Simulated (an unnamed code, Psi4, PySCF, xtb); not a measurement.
Noncovalent pair: C2H4 (SMILES C=C) (first 6 atoms) with C2H4 (SMILES C=C); geometry from B3LYP-D3(BJ)/def2-TZVP, rigid monomers moved along the line of their centres of mass till H5···H12 is 2.41 Å.
(charge 0, multiplicity 1):
```xyz
12

C      0.7226     0.1054     0.5433
C     -0.5615    -0.2180     0.4987
H      1.3121     0.2184    -0.3585
H      1.2377     0.2709     1.4817
H     -1.1537    -0.3316     1.3985
H     -1.0740    -0.3826    -0.4415
C     -0.2304     0.6903     3.9937
C      0.0923    -0.5937     4.0458
H     -0.3303     1.2165     3.0522
H     -0.4082     1.2687     4.8923
H      0.1915    -1.1172     4.9890
H      0.2706    -1.1748     3.1492
```

```json
[
 {"level": "GFN-FF", "interaction energy (kJ/mol)": "-1.3", "cost": "-"},
 {"level": "HF/3-21G (no counterpoise)", "interaction energy (kJ/mol)": "1.8", "cost": "-"},
 {"level": "HF/6-31G*", "interaction energy (kJ/mol)": "8.1", "cost": "-"},
 {"level": "BP86/6-31G* (no counterpoise)", "interaction energy (kJ/mol)": "2.3", "cost": "-"},
 {"level": "B3LYP/6-31G*", "interaction energy (kJ/mol)": "4.7", "cost": "-"},
 {"level": "B3LYP/6-31G* (no counterpoise)", "interaction energy (kJ/mol)": "0.1", "cost": "-"},
 {"level": "PBE0/def2-TZVPPD", "interaction energy (kJ/mol)": "0.8", "cost": "×1"},
 {"level": "PBE0-D3(BJ)/def2-TZVPPD", "interaction energy (kJ/mol)": "-5.2", "cost": "×1"},
 {"level": "M06-2X/6-31G* (no counterpoise)", "interaction energy (kJ/mol)": "-9.8", "cost": "-"},
 {"level": "wB97M-V/def2-TZVPPD", "interaction energy (kJ/mol)": "-4.5", "cost": "×3"},
 {"level": "MP2/aug-cc-pVDZ", "interaction energy (kJ/mol)": "-3.2", "cost": "-"},
 {"level": "SCS-MP2/aug-cc-pVDZ", "interaction energy (kJ/mol)": "-0.2", "cost": "-"},
 {"level": "CCSD(T)/aug-cc-pVDZ", "interaction energy (kJ/mol)": "-2.5", "cost": "×9"},
 {"level": "SAPT0/jun-cc-pV(D+d)Z", "interaction energy (kJ/mol)": "-1.2", "cost": "-"}
]
```

The rows run from -9.8 (M06-2X/6-31G* (no counterpoise)) to 8.1 kJ/mol (HF/6-31G*). The dispersion term adds -6.0 in PBE0-D3(BJ).

Counterpoise-corrected where a basis set is named; no monomer relaxation. Rows marked so take none.

Frozen-core correlation. Rows in 3-21G, 6-31G* carry no dispersion term and start afresh at each structure (6-31G* with six Cartesian d functions).

Programs: the unnamed code with Gaussian orbitals; Psi4 for SAPT; PySCF for 3-21G rows, 6-31G* rows, the dispersion terms; xtb for the GFN methods. Values without a source in brackets are computed.

Costs are rough ratios of core time to PBE/def2-TZVPPD (about 13 s over the structures, on one shared machine); a dash marks a level with no comparable run of its own.
